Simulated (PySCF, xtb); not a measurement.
Homolysis of single bonds, series In Cl-NH2. Gas-phase values, no solvent. One relaxed conformer stands for each flexible species; it need not be the lowest. Strings in code marks are SMILES. In the def2 sets, heavy atoms carry core potentials. Quantity: homolytic bond dissociation enthalpy at 298 K (no spin–orbit term). Thermal and zero-point terms are GFN2-xTB rigid-rotor harmonic values (xtb). Level 1: PBE-D3(BJ)/def2-TZVP // CAM-B3LYP-D3(BJ)/def2-TZVP (PySCF). Level 2: TPSSh-D3(BJ)/def2-TZVP // CAM-B3LYP-D3(BJ)/def2-TZVP (PySCF).

```csv
case,level 1 (kcal/mol),level 2 (kcal/mol)
"N–In bond of `[NH2][In]([Cl])[Cl]` (H–N–In–Cl torsion 22°), giving `[Cl][In][Cl]` and `[NH2]`",66.1,64.0
"N–In bond of `[NH2][In]([NH2])[Cl]` (H–N–In–Cl torsion 21°, Cl–In–N–H torsion -21°), giving `[NH2]` and `[NH2][In][Cl]` (H–N–In–Cl torsion 164°)",67.0,64.9
"N–In bond of `[NH2][In]([NH2])[NH2]`, giving `[NH2]` and `[NH2][In][NH2]` (H–N–In–N torsion 45°, N–In–N–H torsion 45°)",67.2,withheld
"Cl–In bond of `[Cl][In]([Cl])[Cl]`, giving `[Cl]` and `[Cl][In][Cl]`",83.6,83.9
"In–Cl bond of `[NH2][In]([Cl])[Cl]` (H–N–In–Cl torsion 22°), giving `[Cl]` and `[NH2][In][Cl]` (H–N–In–Cl torsion 164°)",87.3,87.7
"In–Cl bond of `[NH2][In]([NH2])[Cl]` (H–N–In–Cl torsion 21°, Cl–In–N–H torsion -21°), giving `[Cl]` and `[NH2][In][NH2]` (H–N–In–N torsion 45°, N–In–N–H torsion 45°)",91.5,92.2
```

Question: Fit level 2 = a + b·x to the 5 complete rows by least squares, with x = level 1 in kcal/mol. Give a, b and the rms residual, and predict the withheld value.

Answer: Means of the 5 rows: x̄ = 79.1, ȳ = 78.54 kcal/mol. Σ(x − x̄)² = 556.66 and Σ(x − x̄)(y − ȳ) = 622.68, so b = 1.119 and a = ȳ − b·x̄ = -9.97 kcal/mol. The rms residual is 0.18 kcal/mol. At x = 67.2 the line gives 65.2 kcal/mol. The run for N–In bond of `[NH2][In]([NH2])[NH2]`, giving `[NH2]` and `[NH2][In][NH2]` (H–N–In–N torsion 45°, N–In–N–H torsion 45°) gave 65.3 kcal/mol, so the line is off by 0.1 kcal/mol, within twice the rms residual.

Codes: PySCF, xtb.
